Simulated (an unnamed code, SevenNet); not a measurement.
Volume per atom (Å³/atom) of solids drawn from the class of elemental solids other than molecular ones, at two levels: the machine-learned potential SevenNet-0 (trained on PBE and PBE+U data), and PBE in the unnamed code (plane waves, PAW).

```csv
solid,SevenNet-0,PBE,shift (%)
hcp Co,10.78,10.86,+0.7
hcp Ru,13.95,13.77,-1.3
hcp Tl,31.38,31.43,+0.2
hcp Os,14.36,14.28,-0.6
hcp Mg,22.96,22.95,0.0
hcp Tc,14.60,14.44,-1.1
hcp Zn,15.47,15.24,-1.5
double-hcp La,37.08,37.13,+0.1
hcp Lu,29.55,29.10,-1.5
```

The shifts run from -1.5 % to +0.7 %, with a median of -0.6 %.

Over all 9 rows PBE is the larger in 3.

The unnamed code's runs of these crystals have no spin polarisation, but for hcp Co.

Density-functional runs with spin start from parallel moments for hcp Co.

Spin–orbit coupling is left out, also for the solids with elements from indium on (hcp Tl, hcp Os, double-hcp La, hcp Lu); its size isn't shown.

Caveats: PBE's cell of hcp Tl is about a tenth larger than the published one, which is PBE's own overestimate for this phase. The unnamed code's density-functional and Hartree–Fock values are scalar-relativistic unless marked +SOC, with PAW data made under PBE.

The unnamed code is a first-principles code.
